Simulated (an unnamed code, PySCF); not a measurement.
The pair A = HCl (SMILES Cl) (first 2 atoms), B = HCl (SMILES Cl); geometry from B3LYP-D3(BJ)/def2-TZVP.
(charge 0, multiplicity 1):
```xyz
4

Cl     0.16152     0.47011     0.07032
H     -0.60972    -0.44580    -0.39279
Cl    -0.69198    -0.98477     3.41716
H     -0.27244    -0.33936     2.38424
```

Cores are frozen in the correlated methods. CBS(a, b) extrapolates the correlation energy as X⁻³ and adds the Hartree–Fock energy of set b. MP2 and its Hartree–Fock in aug-cc-pV(Q+d)Z are density fitted.

Run with the unnamed code; PySCF for the dispersion terms. Each number belongs to the level named beside it.

The monomers are drawn apart, rigid, along the line of their centres of mass. Counterpoise-corrected interaction energies (kcal/mol):

| level | R = 4.706 Å | R = 5.701 Å |
|---|---|---|
| PBE/def2-TZVPPD | -0.8420 | -0.2865 |
| PBE-D3(BJ)/def2-TZVPPD | -1.0972 | -0.3695 |
| wB97M-V/def2-TZVPPD | -0.8834 | -0.3279 |
| MP2/CBS(aug-cc-pV(T+d)Z, aug-cc-pV(Q+d)Z) + ΔCCSD(T)/aug-cc-pV(T+d)Z | -0.9268 | -0.3305 |

Question: R is the distance of the centres of mass. Find the local exponent m of E ∝ R⁻ᵐ between the two points.

Answer: 
m = ln(E₁/E₂)/ln(R₂/R₁): PBE/def2-TZVPPD 5.6; PBE-D3(BJ)/def2-TZVPPD 5.7; wB97M-V/def2-TZVPPD 5.2; MP2/CBS(aug-cc-pV(T+d)Z, aug-cc-pV(Q+d)Z) + ΔCCSD(T)/aug-cc-pV(T+d)Z 5.4. For scale, two fixed dipoles give m = 3, dipole and quadrupole 4, quadrupoles 5, and dispersion or dipole-induced dipole 6 at long range; at these distances several terms mix, and what is left of overlap and damping shifts m, so it need not match one of them.
